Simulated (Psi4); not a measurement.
**SiH2F2 (SMILES F[SiH2]F): HF/6-31G**

Aim: the vertical electron affinity of SiH2F2 at HF/6-31G, from 2 runs. 

The results are computed with Psi4 1.11.

## 1. The molecule

SiH2F2: 5 atoms, total charge 0, spin state singlet. SMILES: `F[SiH2]F`. The shape is that of a PBE0-D4/def2-TZVP optimisation.

Bond lengths: F1–Si2 1.586 Å, Si2–F3 1.586 Å, Si2–H4 1.474 Å, Si2–H5 1.474 Å. Angles: F1–Si2–F3 108.0°, F1–Si2–H4 108.5°, F1–Si2–H5 108.5°, F3–Si2–H4 108.5°, F3–Si2–H5 108.5°, H4–Si2–H5 114.6°.

## 2. The energy at HF/6-31G

The input, input.inp:

```
memory 1.6 GB

molecule {
  0 1
  F     -1.079010     0.538200     0.980720
  Si    -0.005220    -0.000540    -0.054090
  F      1.247630    -0.520590     0.766910
  H     -0.590470    -1.138740    -0.786300
  H      0.427070     1.121680    -0.907250
  symmetry c1
}

set basis 6-31G
set reference rhf
set puream true
set scf_type pk

e, wfn = energy("hf", return_wfn=True)
```

Started as:

```
$ psi4 -n 1 input.inp input.out
```

input.out:

```text
[...]
  Running in c1 symmetry.
[...]
  Nuclear repulsion =  118.741930693433218
[...]
  Multiplicity = 1
[...]
  Nalpha       = 17
  Nbeta        = 17
[...]
    Number of basis functions: 35
[...]
   @RHF iter   1:  -488.88448863158868   -6.78276e-01   1.12057e-02 ADIIS/DIIS
[...]
   @RHF iter   7:  -488.94739548527076   -1.79384e-08   3.74553e-07 DIIS
[...]
    Orbital Energies [Eh]
    ---------------------
    Doubly Occupied:
       1A    -68.916776     2A    -26.298799     3A    -26.298788
       4A     -6.275819     5A     -4.382646     6A     -4.381171
       7A     -4.379623     8A     -1.622326     9A     -1.600180
      10A     -0.813656    11A     -0.705608    12A     -0.702997
      13A     -0.702206    14A     -0.660925    15A     -0.643727
      16A     -0.598851    17A     -0.511548
[...]
  @RHF Final Energy:  -488.94739548527076
   => Energetics <=
    Nuclear Repulsion Energy =            118.7419306934332184
    One-Electron Energy =                -916.3873532361261596
    Two-Electron Energy =                 308.6980270574221663
    Total Energy =                       -488.9473954852707607
[...]
 Multipole Moments:
 ------------------------------------------------------------------------------------
     Multipole            Electronic (a.u.)      Nuclear  (a.u.)        Total (a.u.)
 ------------------------------------------------------------------------------------
 L = 1.  Multiply by 2.5417464519 to convert [e a0] to [Debye]
 Dipole X            :          0.2083041           -0.3127915           -0.1044874
 Dipole Y            :          0.0217665           -0.0326621           -0.0108955
 Dipole Z            :          2.1590128           -3.2418887           -1.0828759
 Magnitude           :                                                    1.0879598
[...]
```

Run time: 0.84 s. Hardware: 1 thread of AMD EPYC 9R45 (Zen 5), shared host; peak memory 0.19 GiB.

## 3. The doublet anion

The input, f2h2si.dat:

```
memory 1600 MB

molecule {
  -1 2
  F     -1.079010     0.538200     0.980720
  Si    -0.005220    -0.000540    -0.054090
  F      1.247630    -0.520590     0.766910
  H     -0.590470    -1.138740    -0.786300
  H      0.427070     1.121680    -0.907250
  symmetry c1
}

set reference uhf
set puream true
set scf_type pk
set maxiter 100

result, w = energy('scf/6-31G', return_wfn=True)
```

Started as:

```
$ psi4 -i f2h2si.dat -o f2h2si.out -n 1
```

f2h2si.out:

```text
[...]
  Running in c1 symmetry.
[...]
  Nuclear repulsion =  118.741930693433218
[...]
  Multiplicity = 2
[...]
  Nalpha       = 18
  Nbeta        = 17
[...]
    Number of basis functions: 35
[...]
   @UHF iter   1:  -488.74757988596849   -5.41367e-01   1.24141e-02 ADIIS/DIIS
[...]
   @UHF iter   9:  -488.81988724561842   -4.92906e-09   2.25176e-07 DIIS
[...]
   @S^2 Observed:                7.564990094E-01
[...]
    Orbital Energies [Eh]
    ---------------------
    Alpha Occupied:
       1A    -68.649235     2A    -26.054990     3A    -26.054978
       4A     -6.007355     5A     -4.116645     6A     -4.113270
       7A     -4.111860     8A     -1.387180     9A     -1.365768
      10A     -0.575704    11A     -0.476908    12A     -0.468109
      13A     -0.467129    14A     -0.423960    15A     -0.409856
      16A     -0.370165    17A     -0.263839    18A      0.118782
    Alpha Virtual:
      19A      0.357891    20A      0.429459    21A      0.430524
      22A      0.491486    23A      0.569874    24A      0.706342
      25A      0.712126    26A      1.380584    27A      1.420644
[...]
  @UHF Final Energy:  -488.81988724561842
   => Energetics <=
    Nuclear Repulsion Energy =            118.7419306934332184
    One-Electron Energy =                -924.7389759844481887
    Two-Electron Energy =                 317.1771580453965385
    Total Energy =                       -488.8198872456184176
  UHF NO Occupations:
  HONO-2 :   16  A 1.9995992
  HONO-1 :   17  A 1.9973791
  HONO-0 :   18  A 1.0000000
  LUNO+0 :   19  A 0.0026209
  LUNO+1 :   20  A 0.0004008
[...]
 Multipole Moments:
 ------------------------------------------------------------------------------------
     Multipole            Electronic (a.u.)      Nuclear  (a.u.)        Total (a.u.)
 ------------------------------------------------------------------------------------
 L = 1.  Multiply by 2.5417464519 to convert [e a0] to [Debye]
 Dipole X            :          0.3473832           -0.3127915            0.0345916
 Dipole Y            :          0.0362775           -0.0326621            0.0036154
 Dipole Z            :          3.6003103           -3.2418887            0.3584216
 Magnitude           :                                                    0.3601051
[...]
```

Wall time 0.86 s (1 thread of AMD EPYC 9R45 (Zen 5), shared host); peak memory 0.19 GiB.

## 4. Outcome

Level: HF/6-31G.

| quantity | value |
| --- | --- |
| singlet SiH2F2: total energy | -488.94740 Eh |
| singlet SiH2F2: dipole moment | 2.77 D |
| singlet SiH2F2: HOMO energy | -13.92 eV |
| singlet SiH2F2: LUMO energy | 3.69 eV |
| singlet SiH2F2: HOMO–LUMO gap | 17.61 eV |
| doublet anion: total energy | -488.81989 Eh |
| doublet anion: HOMO energy (highest over α and β) | 3.23 eV |
| doublet anion: LUMO energy (lowest over α and β) | 9.74 eV |
| doublet anion: ⟨S²⟩ | 0.756 |
| vertical electron affinity (to the doublet anion) | -3.470 eV |

In words: The anion lies 3.47 eV (335 kJ/mol) above the neutral: the electron isn't bound at this level, and such a value depends on the basis. Without diffuse functions anions come out too high. Hartree–Fock misses the correlation that binds many anions. The HOMO (doublet anion) lies at positive energy, 3.23 eV: the electron is unbound at this level or held by a compact basis; values depend on the basis.
